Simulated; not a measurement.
The gradient vanishes at this geometry of H2S (charge +1, point group C∞v), reached from a bent (C2v) start meant as [hydrogen sulfide]+.

```xyz
3

S     -1.4332     0.7394     0.0106
H      0.3694    -0.1903    -0.0027
H      1.0638    -0.5492    -0.0078
```
Charge +1, spin multiplicity 4.

### Question
A frequency calculation with r2SCAN/def2-TZVP, unrestricted as run follows. What does it show?

### Answer
Minimum. Vibrational wavenumbers (cm⁻¹): 227, 227, 456, 3669. Both S–H bonds of the start have broken and an H–H bond has formed: this is a linear S⁺···H₂ complex. At this level it lies 71.0 kcal/mol above the bent H2S⁺ found at multiplicity 2. At this point <S²> = 3.76.
